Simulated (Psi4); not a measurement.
# BNH4 (SMILES BN): HF/STO-3G

What is the energy change on altering one bond length of BNH4 at HF/STO-3G? 

The results are computed with Psi4 1.11.

## Step 1: The structure to begin with

BNH4 has 6 atoms, charge 0, and is taken as a singlet. SMILES: `BN`. The coordinates come from a PBE0-D4/def2-TZVP relaxation.

Bond lengths: B1–N2 1.385 Å, B1–H3 1.197 Å, B1–H4 1.197 Å, N2–H5 1.006 Å, N2–H6 1.006 Å. Angles: B1–N2–H5 123.2°, B1–N2–H6 123.2°, N2–B1–H3 119.0°, N2–B1–H4 119.0°, H5–N2–H6 113.5°, H3–B1–H4 122.0°.

## Step 2: A single-point energy at HF/STO-3G

input.dat

```
memory 1600 mb

molecule {
  0 1
  B     -0.128200    -0.679600    -0.025600
  N      0.146100     0.677400     0.010800
  H      0.225800    -1.368000     0.887500
  H     -0.712000    -1.128700    -0.969200
  H     -0.121600     1.313700    -0.720800
  H      0.632000     1.121400     0.771300
  units angstrom
  symmetry c1
}

set {
  basis         STO-3G
  puream        true
  e_convergence 1e-09
  d_convergence 1e-08
  scf_type      pk
}

E, wfn = energy('scf', return_wfn=True)
oeprop(wfn, 'LOWDIN_CHARGES', 'MULLIKEN_CHARGES', 'QUADRUPOLE', title='SCF')
```

The run is started by

```
$ psi4 -n 1 input.dat output.dat
```

output.dat:

```text
[...]
  Running in c1 symmetry.
[...]
  Nuclear repulsion =   32.316093047941223
[...]
  Multiplicity = 1
[...]
  Nalpha       = 8
  Nbeta        = 8
[...]
    Number of basis functions: 14
[...]
   @RHF iter   1:   -80.45064680452600   -1.77792e+00   8.87458e-03 DIIS/ADIIS
[...]
   @RHF iter   9:   -80.46358186402280   -3.55271e-13   1.93424e-09 DIIS
[...]
    Orbital Energies [Eh]
    ---------------------
    Doubly Occupied:
       1A    -15.333854     2A     -7.378499     3A     -1.100328
       4A     -0.659531     5A     -0.631886     6A     -0.496236
       7A     -0.415333     8A     -0.378091
[...]
  @RHF Final Energy:   -80.46358186402280
   => Energetics <=
    Nuclear Repulsion Energy =             32.3160930479412229
    One-Electron Energy =                -172.7718350989429723
    Two-Electron Energy =                  59.9921601869789498
    Total Energy =                        -80.4635818640227996
[...]
 Multipole Moments:
 ------------------------------------------------------------------------------------
     Multipole            Electronic (a.u.)      Nuclear  (a.u.)        Total (a.u.)
 ------------------------------------------------------------------------------------
 L = 1.  Multiply by 2.5417464519 to convert [e a0] to [Debye]
 Dipole X            :          0.0538158            0.0811556            0.1349714
 Dipole Y            :          0.2666987            0.4016450            0.6683437
 Dipole Z            :          0.0072050            0.0107185            0.0179235
 Magnitude           :                                                    0.6820718
 L = 2.  Multiply by 1.3450342976 to convert [e a0^2] to [Debye ang]
 Quadrupole XX       :        -13.6132398            4.2622479           -9.3509919
 Quadrupole XY       :         -7.6215610            7.6426577            0.0210967
[...]
  Mulliken Charges: (a.u.)
   Center  Symbol    Alpha    Beta     Spin     Total
       1     B     2.36132  2.36132  0.00000  0.27736
       2     N     3.74458  3.74458  0.00000 -0.48916
       3     H     0.54349  0.54349  0.00000 -0.08698
       4     H     0.54349  0.54349  0.00000 -0.08697
       5     H     0.40357  0.40357  0.00000  0.19287
       6     H     0.40355  0.40355  0.00000  0.19289
   Total alpha =  8.00000, Total beta =  8.00000, Total charge =  0.00000
  Lowdin Charges: (a.u.)
   Center  Symbol    Alpha    Beta     Spin     Total
[...]
```

Run time: 1.6 s. Hardware: 1 thread of Intel Xeon Platinum 8375C at 2.90GHz (Ice Lake), shared host; peak memory 0.18 GiB.

## Step 3: The distorted shape: energy and gradient at HF/STO-3G

calc.py

```python
import psi4

psi4.set_memory('1600 MB')
psi4.set_num_threads(1)
psi4.core.set_output_file('output.dat', False)

mol = psi4.geometry("""
0 1
B     -0.169352    -0.883187    -0.031061
N      0.146100     0.677400     0.010800
H      0.184648    -1.571587     0.882039
H     -0.753152    -1.332287    -0.974661
H     -0.121600     1.313700    -0.720800
H      0.632000     1.121400     0.771300
units angstrom
symmetry c1
""")

options = {'basis': 'STO-3G', 'reference': 'rhf', 'puream': True, 'e_convergence': 1e-09, 'd_convergence': 1e-08, 'scf_type': 'pk'}
psi4.set_options(options)

energy_value, wavefunction = psi4.gradient('scf', molecule=mol, return_wfn=True)
psi4.oeprop(wavefunction, 'MAYER_INDICES', 'MULLIKEN_CHARGES', 'WIBERG_LOWDIN_INDICES', title='SCF')
print('gradient / Eh bohr^-1')
print(energy_value.np.round(6))
print(f'energy = {wavefunction.energy():.10f} Eh')
```

The run is started by

```
$ python calc.py
```

output.dat:

```text
[...]
  Running in c1 symmetry.
[...]
  Nuclear repulsion =   30.057889293365918
[...]
  Multiplicity = 1
[...]
  Nalpha       = 8
  Nbeta        = 8
[...]
    Number of basis functions: 14
[...]
   @RHF iter   1:   -80.40375085587465   -1.96362e+00   1.30032e-02 DIIS/ADIIS
[...]
   @RHF iter   9:   -80.42748514735646   -8.66862e-13   3.08383e-09 DIIS
[...]
    Orbital Energies [Eh]
    ---------------------
    Doubly Occupied:
       1A    -15.288702     2A     -7.411876     3A     -1.047859
       4A     -0.639632     5A     -0.592693     6A     -0.471005
       7A     -0.439580     8A     -0.327460
[...]
  @RHF Final Energy:   -80.42748514735646
   => Energetics <=
    Nuclear Repulsion Energy =             30.0578892933659176
    One-Electron Energy =                -168.5331347271662992
    Two-Electron Energy =                  58.0477602864439177
    Total Energy =                        -80.4274851473564638
[...]
 Multipole Moments:
 ------------------------------------------------------------------------------------
     Multipole            Electronic (a.u.)      Nuclear  (a.u.)        Total (a.u.)
 ------------------------------------------------------------------------------------
 L = 1.  Multiply by 2.5417464519 to convert [e a0] to [Debye]
 Dipole X            :         -0.0227734            0.0947938            0.0720204
 Dipole Y            :         -0.1122212            0.4691158            0.3568946
 Dipole Z            :         -0.0029471            0.0125283            0.0095812
 Magnitude           :                                                    0.3642149
[...]
  -Total Gradient:
     Atom            X                  Y                   Z
    ------   -----------------  -----------------  -----------------
       1       -0.023392532718    -0.115616170332    -0.003120736661
       2        0.030977341429     0.153001493648     0.004200574962
       3        0.006030971789    -0.015885328565     0.017023888310
       4       -0.011530315812    -0.011401504585    -0.017743857510
       5        0.004416937136    -0.006413598482     0.010618626662
       6       -0.006502401824    -0.003684891683    -0.010978495764
[...]
  Mulliken Charges: (a.u.)
   Center  Symbol    Alpha    Beta     Spin     Total
       1     B     2.35372  2.35372  0.00000  0.29257
       2     N     3.74482  3.74482  0.00000 -0.48964
       3     H     0.53662  0.53662  0.00000 -0.07324
       4     H     0.53662  0.53662  0.00000 -0.07324
       5     H     0.41412  0.41412  0.00000  0.17176
       6     H     0.41411  0.41411  0.00000  0.17179
   Total alpha =  8.00000, Total beta =  8.00000, Total charge =  0.00000
  Mayer Bond Indices:
[...]
```

The script printed:

```text
gradient / Eh bohr^-1
[[-0.023393 -0.115616 -0.003121]
 [ 0.030977  0.153001  0.004201]
 [ 0.006031 -0.015885  0.017024]
 [-0.01153  -0.011402 -0.017744]
 [ 0.004417 -0.006414  0.010619]
 [-0.006502 -0.003685 -0.010978]]
energy = -80.4274851474 Eh
```

Wall time 1.6 s (1 thread of Intel Xeon Platinum 8375C at 2.90GHz (Ice Lake), shared host); peak memory 0.18 GiB.

## Step 4: What came out

At HF/STO-3G:

```
                                                         quantity         value
                                        first shape: total energy  -80.46358 Eh
                                       first shape: dipole moment        1.73 D
                                         first shape: HOMO energy     -10.29 eV
                                         first shape: LUMO energy       9.17 eV
                                       first shape: HOMO–LUMO gap      19.46 eV
                                    distorted shape: total energy  -80.42749 Eh
                                   distorted shape: dipole moment        0.93 D
                                     distorted shape: HOMO energy      -8.91 eV
                                     distorted shape: LUMO energy       7.84 eV
                                   distorted shape: HOMO–LUMO gap      16.75 eV
                        distorted shape: largest force on an atom    8.030 eV/Å
energy change with the B1–N2 bond stretched from 1.385 to 1.593 Å      0.982 eV
```

**Reading.** With the B1–N2 bond stretched from 1.385 to 1.593 Å the energy rises by 0.98 eV (22.7 kcal/mol). The first shape isn't relaxed at this level, so the change isn't measured from a minimum. The minimal basis adds a large error of its own. Mulliken charges (first shape) run from -0.49 on N2 to +0.28 on B1.
